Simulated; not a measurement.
Species: Ni, charge 1, doublet.

Total energies in hartree. Radicals and triplets start from unrestricted determinants; spin-orbit coupling is neglected. The -DK rows use spin-free X2C, correlate 3s3p of the metal (1s2s2p frozen) and give its partners the cc-pVXZ-DK valence sets. Open-shell metal atoms are single determinants of the lowest configuration found, not pure terms.

```csv
species,HF/cc-pwCVTZ-DK,CCSD(T)/cc-pwCVTZ-DK,HF/cc-pwCVQZ-DK,CCSD(T)/cc-pwCVQZ-DK,CCSDT(Q)/cc-pwCVTZ-DK
1: Ni+ (doublet),-1518.80419,-1519.59937,-1518.80822,-1519.65653,-1519.59816
2: Ni++ (triplet),-1518.25354,-1518.94230,-1518.25750,-1518.99211,-1518.94171
```

Q: Work out the second ionisation energy (Ni++ (triplet) against Ni+ (doublet)) in eV: take Hartree-Fock from cc-pwCVQZ-DK, extrapolate the CCSD(T) correlation energy as X^-3 (X = 3, 4), and add CCSDT(Q) - CCSD(T) in cc-pwCVTZ-DK. 1 hartree = 27.211 eV.

A: 
Species 1: correlation (64·(-0.84831) - 27·(-0.79518))/37 = -0.88708; step +0.00121; E1 = -1518.80822 + (-0.88708) + (+0.00121) = -1519.69409
Species 2: correlation (64·(-0.73461) - 27·(-0.68876))/37 = -0.76807; step +0.00059; E2 = -1518.25750 + (-0.76807) + (+0.00059) = -1519.02498
-1·E1 +1·E2 = 0.66911 hartree = 18.21 eV. Measured: 18.17 eV (NIST values in pymatgen's periodic table), between the lowest fine-structure levels. The composite differs from it by +0.04 eV; spin-orbit terms and the partners' cores are not in it.
